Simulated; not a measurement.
A made-up structure of CHCl₃, singlet:

Cl1  (-0.671, 0.393, 1.545)
C2  (0.050, 0.087, -0.029)
Cl3  (1.234, -1.212, 0.056)
Cl4  (-1.183, -0.257, -1.236)
H5  (2.471, -1.556, 0.404)
(Å)

It is relaxed with PBE-D4/def2-SVP and then PBE0-D4/def2-TZVP. Atoms count as bonded within 1.22 times the sum of their covalent radii (H–H: 0.88 Å). The end point is not checked to be a true minimum.

Problem. Does its bonding change? (A judgement: the text doesn't fix the answer.)

Solution. By the calculation: Yes. Formed: C2–H5; broken: Cl3–H5.

Where it ends: The first stage lowers the energy by 5.51 eV in 38 steps. It ends as CHCl₃ ([Cl][CH]([Cl])[Cl]):
Cl1  (-0.422, -0.405, 1.677)
C2  (0.448, -0.429, 0.148)
Cl3  (1.376, -1.912, -0.030)
Cl4  (-0.648, -0.198, -1.209)
H5  (1.147, 0.400, 0.153)
(Å)

Labels in which every atom is bracketed show which atoms are joined, not bond orders.

For scale, one of the runs: PBE0-D4/def2-TZVP relaxation, 148 basis functions, launched by `dft run in.yaml --threads 2 --pin off --events-out ev --progress --plain --max-ram 4352MiB`. The run took about 17 s on 2 CPU threads of an Arm Neoverse V1 (shared host).
